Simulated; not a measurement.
# BH2SF (SMILES FBS) at RPA@PBE/def2-SVPD

What is the vertical ionisation energy of BH2SF at RPA@PBE/def2-SVPD? 

The results are computed with an electronic-structure code.

59 further runs of the same task are left out: 59 set aside as unsound or not needed.

## (1) The system as given

The species is BH2SF (5 atoms), meant as a singlet with charge 0. As SMILES, `FBS`. The shape is that of a PBE0-D4/def2-TZVP optimisation. This is one conformer, not always the lowest.

Bond lengths: F1–B2 1.322 Å, B2–S3 1.794 Å, B2–H4 1.194 Å, S3–H5 1.342 Å. Angles: F1–B2–S3 117.9°, F1–B2–H4 119.5°, S3–B2–H4 122.6°, B2–S3–H5 94.9°.

## (2) The energy at RPA@PBE/def2-SVPD

input.yaml reads:

```yaml
crystal:
  periodic: [false, false, false]
  atoms:
    - {symbol: F, position_ang: [-1.119100, -0.905900, -1.069200]}
    - {symbol: B, position_ang: [-0.412800, -0.339100, -0.106100]}
    - {symbol: S, position_ang: [0.972400, 0.698600, -0.579400]}
    - {symbol: H, position_ang: [-0.712000, -0.530900, 1.033700]}
    - {symbol: H, position_ang: [1.321400, 1.003700, 0.679600]}
basis:
  gaussian:
    orbitals: def2-SVPD
hamiltonian:
  xc: {name: PBE}
correlation:
  method: rpa
  frozen_orbitals: {B: 1, F: 1, H: 0, S: 5}
accuracy: high
```

Run with:

```sh
$ dft run input.yaml --threads 1 --pin off --max-ram 2610MiB --events-out events.jsonl --progress --plain --runs-dir runs
```

Output:

```text
Warning: RAYON_NUM_THREADS=1 ignored (pool sized by the plan → 1); use --threads N
Functional definition: PBE
  name "PBE"
  parameter kappa = 0.804
  parameter beta = 0.06672455060314922
  exchange = pbe_x(kappa = kappa, mu = beta*pi^2/3)
  correlation = pbe_c(beta = beta)
1673 factors; integrals over basis functions are off by at most 3.4e-9 eV
mean field evaluation 1: about -14247.1703 eV, gradient 3.0e1 eV
mean field evaluation 2: about -14247.1686 eV, gradient 3.0e1 eV
mean field evaluation 4: about -14248.9040 eV, gradient 9.2e0 eV
mean field evaluation 8: about -14249.0916 eV, gradient 2.2e-1 eV
mean field evaluation 16: about -14249.0918 eV, gradient 5.1e-6 eV
mean field -14249.09177029 eV, -523.6444641767 hartree, gradient 6.1e-8 eV, S^2 0.000000; 0 other end points of the search recorded, 0 dependent functions left out
7 core orbitals not correlated: weight in the atoms' cores, before any rotation towards them, 1.000 or more for the frozen orbitals, at most 0.000 for the correlated occupied ones
reference -14222.21215401 eV, -522.6566564983 hartree; 9, 9 occupied and 70, 70 virtual orbitals, 1673 factors
Total energy: -14240.66768779 eV, -523.3348848549 hartree
```

It took 7.5 s on 1 thread of Arm Neoverse V1, shared host; peak memory 0.23 GiB.

## (3) The doublet cation

molecule.yaml reads:

```yaml
crystal:
  periodic: [false, false, false]
  atoms:
    - {symbol: F, position_ang: [-1.119100, -0.905900, -1.069200]}
    - {symbol: B, position_ang: [-0.412800, -0.339100, -0.106100]}
    - {symbol: S, position_ang: [0.972400, 0.698600, -0.579400]}
    - {symbol: H, position_ang: [-0.712000, -0.530900, 1.033700]}
    - {symbol: H, position_ang: [1.321400, 1.003700, 0.679600]}
basis:
  gaussian:
    orbitals: def2-SVPD
total_charge: 1
magnetization:
  spin_polarized: true
  initial_magnetization: 1
hamiltonian:
  xc: {name: PBE}
correlation:
  method: rpa
  frozen_orbitals: {B: 1, F: 1, H: 0, S: 5}
accuracy: high
```

Run with:

```sh
$ dft run molecule.yaml --threads 1 --pin off --max-ram 2610MiB --events-out events.jsonl --progress --plain --runs-dir runs
```

Output, shortened:

```text
Warning: RAYON_NUM_THREADS=1 ignored (pool sized by the plan → 1); use --threads N
[... 2 set-up lines as earlier in the session ...]
[...]
1673 factors; integrals over basis functions are off by at most 3.4e-9 eV
[...]
mean field -14238.14943312 eV, -523.2423407028 hartree, gradient 3.0e-8 eV, S^2 0.753296; 4 other end points of the search recorded, 0 dependent functions left out
7 core orbitals not correlated: weight in the atoms' cores, before any rotation towards them, 1.000 or more for the frozen orbitals, at most 0.000 for the correlated occupied ones
reference -14212.11307306 eV, -522.2855221187 hartree; 9, 8 occupied and 70, 71 virtual orbitals, 1673 factors
Total energy: -14229.77288511 eV, -522.9345082414 hartree
```

Wall time 30 s (1 thread of Arm Neoverse V1, shared host); peak memory 0.33 GiB.

## (4) Summary of results

At RPA@PBE/def2-SVPD, 7 core orbitals frozen:

| quantity | value |
| --- | --- |
| singlet BH2SF: total energy | -523.33488 Eh |
| singlet BH2SF: RPA correlation energy (valence) | -678.2 mEh |
| doublet cation: total energy | -522.93451 Eh |
| doublet cation: RPA correlation energy (valence) | -649.0 mEh |
| doublet cation: ⟨S²⟩ of the reference determinant | 0.753 |
| vertical ionisation energy (to the doublet cation) | 10.895 eV |

What this shows: The vertical ionisation energy comes to 10.89 eV (1051 kJ/mol).
